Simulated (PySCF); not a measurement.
Isomers of C4H6N2, one conformer each; single-point electronic energies without zero-point terms and without any empirical dispersion term.

Level: wB97X-D/pcSseg-2 in PySCF, non-relativistic, each on one gas-phase PBE0-D3(BJ)/def2-TZVP geometry that isn't relaxed in the solvent. The solvent is an IEF-PCM continuum (van der Waals radii × 1.2). The model holds no explicit solvent molecules, cavitation or dispersion.

```csv
isomer,"relative energy, gas (kcal/mol)",dipole (D)
`c1cnc(C)[nH]1`,0.0,3.72
`CN1C=CN=C1`,8.9,4.23
`n1(nccc1)C`,18.4,2.39
```

Problem. How do the relative energies look in chloroform (ε = 4.711)?

Solution. 
```tsv
isomer	relative energy, solvent (kcal/mol)	E(solvent) − E(gas) (kcal/mol)	dipole in solvent (D)
`c1cnc(C)[nH]1`	0.0	-6.4	4.78
`CN1C=CN=C1`	9.4	-5.9	5.27
`n1(nccc1)C`	20.7	-4.2	3.04
```

The order is unchanged. `c1cnc(C)[nH]1` gains most from the continuum, while `CN1C=CN=C1` has the largest gas-phase dipole. The gains span 2.2 kcal/mol, the gas-phase energies 18.4 kcal/mol.

Timing: 6 timed runs behind this (wB97X-D/pcSseg-2 NMR shielding; inputs of 12 atoms) took 47 to 70 s of wall time each (median 51 s), on one thread of AMD EPYC 7R43 or Arm Neoverse N1. The hosts were shared, so the times are rough.
